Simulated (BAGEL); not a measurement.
# [SiH3]− (SMILES [SiH3-]): levels of theory compared

We compute a comparison of 6 runs (B3LYP/STO-3G, PBE0/6-31G*, B3LYP/6-31G*, B3LYP/cc-pVDZ, PBE0/def2-SVP, RI-MP2/STO-3G) of [SiH3]−. 

Program for the calculation: BAGEL 1.2.2.

12 further runs of the same task are left out: 5 that didn't finish, 7 set aside as unsound or not needed.

### Step 1. The system as given

The species is [SiH3]− (4 atoms), meant as a singlet with charge -1. As SMILES, `[SiH3-]`. The shape is that of a PBE0-D4/def2-TZVPD optimisation.

Bond lengths: Si1–H2 1.546 Å, Si1–H3 1.546 Å, Si1–H4 1.546 Å. Angles: H2–Si1–H3 94.1°, H2–Si1–H4 94.1°, H3–Si1–H4 94.1°.

### Step 2. A single-point energy at B3LYP/STO-3G (density fitting with qzvpp-jkfit) (run 1)

Input file dft.json:

```json
{ "bagel": [

{
  "title": "molecule",
  "basis": "sto-3g",
  "df_basis": "qzvpp-jkfit",
  "angstrom": true,
  "geometry": [
    { "atom": "Si", "xyz": [    0.539700,   -0.050700,   -0.300900 ] },
    { "atom": "H", "xyz": [    0.426600,    0.622300,    1.085900 ] },
    { "atom": "H", "xyz": [   -0.298500,   -1.283700,    0.106800 ] },
    { "atom": "H", "xyz": [   -0.667800,    0.712200,   -0.891800 ] }
  ]
},
{
  "title": "ks",
  "xc_func": "b3lyp",
  "charge": -1
},
{
  "title": "print",
  "file": "orbitals.molden",
  "orbitals": true
}

]}
```

Command:

```sh
$ BAGEL_NUM_THREADS=1 BAGEL dft.json > dft.out
```

Log:

```text
* using 1 threads per process

  ===============================================================
  ===============================================================

  *** Geometry ***

  { "atom" : "Si", "xyz" : [      1.019885,     -0.095809,     -0.568619 ] },
  { "atom" : "H", "xyz" : [      0.806157,      1.175977,      2.052054 ] },
  { "atom" : "H", "xyz" : [     -0.564083,     -2.425841,      0.201823 ] },
  { "atom" : "H", "xyz" : [     -1.261959,      1.345863,     -1.685258 ] },

  Number of auxiliary basis functions:      182

  Since a DF basis is specified, we compute 2- and 3-index integrals:
    o Being stored without compression. Storage requirement is 0.000 GB

  Number of basis functions:       12
  Number of electrons      :       17

    * METHOD: MOLECULE                             0.02

  *** Kohn-Sham DFT ***

    * Removing 4346 points whose weight is below 1.00e-10
    * Grid points: 55278

  === Nuclear Repulsion ===
    15.0809836817

       - DIIS with orbital gradients will be used.

  === KS iteration (b3lyp / sto-3g) ===
      0       -284.42148136          0.10055914           0.04
      1       -286.80895234          0.10458177           0.04
      2       -287.15499443          0.09354486           0.04
      3       -287.72882890          0.00161603           0.04
      4       -287.72908899          0.00016514           0.04
      5       -287.72909130          0.00001974           0.04
      6       -287.72909132          0.00000072           0.04
      7       -287.72909132          0.00000007           0.04
      8       -287.72909132          0.00000002           0.04
      9       -287.72909132          0.00000000           0.04
    * SCF iteration converged.

    * Permanent dipole moment:
           (   -0.208957,     0.019668,     0.116387) a.u.

    * METHOD: KS                                   0.47

    * METHOD: PRINT                                0.00

  ===============================================================
```

Wall time 0.6 s (1 thread of Arm Neoverse V1, shared host).

### Step 3. Energy and gradient at PBE0/6-31G(d) (density fitting with qzvpp-jkfit, spherical functions) (run 2)

Input file job.json:

```json
{ "bagel" : [

{
  "title" : "molecule",
  "basis" : "6-31gs.json",
  "df_basis" : "qzvpp-jkfit",
  "angstrom" : true,
  "geometry" : [
    { "atom" : "Si", "xyz" : [    0.539700,   -0.050700,   -0.300900 ] },
    { "atom" : "H", "xyz" : [    0.426600,    0.622300,    1.085900 ] },
    { "atom" : "H", "xyz" : [   -0.298500,   -1.283700,    0.106800 ] },
    { "atom" : "H", "xyz" : [   -0.667800,    0.712200,   -0.891800 ] }
  ]
},
{
  "title" : "force",
  "method" : [
    {
      "title" : "ks",
      "xc_func" : "pbe0",
      "charge" : -1
    }
  ]
}

]}
```

The basis set 6-31G* is read from a file made from the Basis Set Exchange's data (not shown).

Command:

```sh
$ BAGEL_NUM_THREADS=1 BAGEL job.json > job.out
```

Log:

```text
* using 1 threads per process

  ===============================================================
  ===============================================================

  *** Geometry ***

  { "atom" : "Si", "xyz" : [      1.019885,     -0.095809,     -0.568619 ] },
  { "atom" : "H", "xyz" : [      0.806157,      1.175977,      2.052054 ] },
  { "atom" : "H", "xyz" : [     -0.564083,     -2.425841,      0.201823 ] },
  { "atom" : "H", "xyz" : [     -1.261959,      1.345863,     -1.685258 ] },

[... 14 lines left out ...]
    * Removing 4346 points whose weight is below 1.00e-10
[... 13 lines left out ...]
    * SCF iteration converged.
[... 1 line left out ...]
    * Permanent dipole moment:
           (    0.275312,    -0.025860,    -0.153637) a.u.

  * Nuclear energy gradient

    o Atom   0
        x         -0.0032522766
        y          0.0002929070
        z          0.0018522192
    o Atom   1
        x          0.0007552471
        y         -0.0004402011
        z         -0.0011649485
    o Atom   2
        x          0.0011537764
        y          0.0006166825
        z         -0.0006134302
    o Atom   3
        x          0.0013495880
        y         -0.0004808448
        z         -0.0000620284
  * Gradient computed with                              0.43

    * METHOD: FORCE                                0.91

  ===============================================================
```

Run time: 1.1 s. Hardware: 1 thread of Arm Neoverse V1, shared host; peak memory 0.21 GiB.

Run 3 isn't shown in full; the table further down has it.

### Step 4. Energy and forces at B3LYP/cc-pVDZ (density fitting with cc-pvdz-jkfit) (run 4)

Input file input.json:

```json
{ "bagel" : [

{
  "title" : "molecule",
  "basis" : "cc-pvdz.json",
  "df_basis" : "cc-pvdz-jkfit",
  "angstrom" : true,
  "geometry" : [
    { "atom" : "Si", "xyz" : [       0.539700,      -0.050700,      -0.300900 ] },
    { "atom" : "H", "xyz" : [       0.426600,       0.622300,       1.085900 ] },
    { "atom" : "H", "xyz" : [      -0.298500,      -1.283700,       0.106800 ] },
    { "atom" : "H", "xyz" : [      -0.667800,       0.712200,      -0.891800 ] }
  ]
},

{
  "title" : "force",
  "method" : [
    {
      "title" : "ks",
      "xc_func" : "b3lyp",
      "charge" : -1
    }
  ]
}

]}
```

The basis set cc-pVDZ is read from a file made from the Basis Set Exchange's data (not shown).

Command:

```sh
$ BAGEL_NUM_THREADS=1 BAGEL input.json > input.out
```

Log:

```text
* using 1 threads per process

  ===============================================================
  ===============================================================

  *** Geometry ***

  { "atom" : "Si", "xyz" : [      1.019885,     -0.095809,     -0.568619 ] },
  { "atom" : "H", "xyz" : [      0.806157,      1.175977,      2.052054 ] },
  { "atom" : "H", "xyz" : [     -0.564083,     -2.425841,      0.201823 ] },
  { "atom" : "H", "xyz" : [     -1.261959,      1.345863,     -1.685258 ] },

[... 14 lines left out ...]
    * Removing 4346 points whose weight is below 1.00e-10
[... 13 lines left out ...]
    * SCF iteration converged.
[... 1 line left out ...]
    * Permanent dipole moment:
           (    0.071020,    -0.006672,    -0.039719) a.u.

  * Nuclear energy gradient

    o Atom   0
        x         -0.0076872902
        y          0.0007238172
        z          0.0043130876
    o Atom   1
        x          0.0007477271
        y         -0.0020608977
        z         -0.0044003913
    o Atom   2
        x          0.0029212914
        y          0.0036597998
        z         -0.0014532911
    o Atom   3
        x          0.0040193745
        y         -0.0023209002
        z          0.0015419569
  * Gradient computed with                              0.51

    * METHOD: FORCE                                1.18

  ===============================================================
```

Run time: 1.3 s. Hardware: 1 thread of Arm Neoverse V1, shared host; peak memory 0.24 GiB.

Run 5 isn't shown in full; the table further down has it.

### Step 5. Energy and gradient at RI-MP2/STO-3G (density fitting with svp-jkfit, cc-pvtz-ri for correlation) (run 6)

Edit input.json of step 4 so:

```diff
@@ -4,4 +4,4 @@
   "title" : "molecule",
-  "basis" : "cc-pvdz.json",
-  "df_basis" : "cc-pvdz-jkfit",
+  "basis" : "sto-3g",
+  "df_basis" : "svp-jkfit",
   "angstrom" : true,
@@ -19,5 +19,6 @@
     {
-      "title" : "ks",
-      "xc_func" : "b3lyp",
-      "charge" : -1
+      "title" : "mp2",
+      "charge" : -1,
+      "ncore" : 5,
+      "aux_basis" : "cc-pvtz-ri"
     }
```

Command:

```sh
$ BAGEL_NUM_THREADS=1 BAGEL input.json > input.out
```

Log:

```text
* using 1 threads per process

  ===============================================================
  ===============================================================

  *** Geometry ***

  { "atom" : "Si", "xyz" : [      1.019885,     -0.095809,     -0.568619 ] },
  { "atom" : "H", "xyz" : [      0.806157,      1.175977,      2.052054 ] },
  { "atom" : "H", "xyz" : [     -0.564083,     -2.425841,      0.201823 ] },
  { "atom" : "H", "xyz" : [     -1.261959,      1.345863,     -1.685258 ] },

[... 27 lines left out ...]
    * SCF iteration converged.
[... 1 line left out ...]
    * Permanent dipole moment:
[... 13 lines left out ...]
      MP2 correlation energy:   -0.0382787955
[... 1 line left out ...]
    * Permanent dipole moment: MP2 unrelaxed
[... 10 lines left out ...]
    * Permanent dipole moment: MP2 relaxed
           (   -0.244072,     0.022949,     0.135959) a.u.

  * Nuclear energy gradient

    o Atom   0
        x          0.0147298637
        y         -0.0013863495
        z         -0.0081794889
    o Atom   1
        x          0.0046980789
        y          0.0100414854
        z          0.0183211549
    o Atom   2
        x         -0.0067846645
        y         -0.0201290086
        z          0.0028328255
    o Atom   3
        x         -0.0126432780
        y          0.0114738727
        z         -0.0129744916

    * METHOD: FORCE                                0.15

  ===============================================================
```

Run time: 0.28 s. Hardware: 1 thread of Arm Neoverse V1, shared host.

### Step 6. The series

| run | level | task | gradient kind | energy (Eh) | wall time |
| --- | --- | --- | --- | --- | --- |
| 1 | B3LYP/STO-3G (density fitting with qzvpp-jkfit) | energy | – | -287.729091 | 0.6 s |
| 2 | PBE0/6-31G* (density fitting with qzvpp-jkfit, spherical functions) | gradient | analytic | -291.117059 | 1.1 s |
| 3 | B3LYP/6-31G* (density fitting with qzvpp-jkfit, Cartesian functions) | gradient | analytic | -291.271812 | 1.2 s |
| 4 | B3LYP/cc-pVDZ (density fitting with cc-pvdz-jkfit) | gradient | analytic | -291.287372 | 1.3 s |
| 5 | PBE0/def2-SVP (density fitting with qzvpp-jkfit) | energy | – | -291.043718 | 0.74 s |
| 6 | RI-MP2/STO-3G (density fitting with svp-jkfit, cc-pvtz-ri for correlation) | gradient | analytic | -287.136700 | 0.28 s |

### Step 7. Results

| quantity | value |
| --- | --- |
| run 6: total energy | -287.13670 Eh |
| run 6: correlation energy (5 core orbitals frozen) | -38.3 mEh |
| run 6: largest force on an atom | 1.103 eV/Å |

What this shows: Totals of different functionals can't be ranked against each other. In runs 1, 5 the HOMO lies above zero, so the outermost electron may be held by the basis alone. In runs 1, 6 the basis is minimal, so the values are rough. All runs together took 5.2 s, the longest 1.3 s.
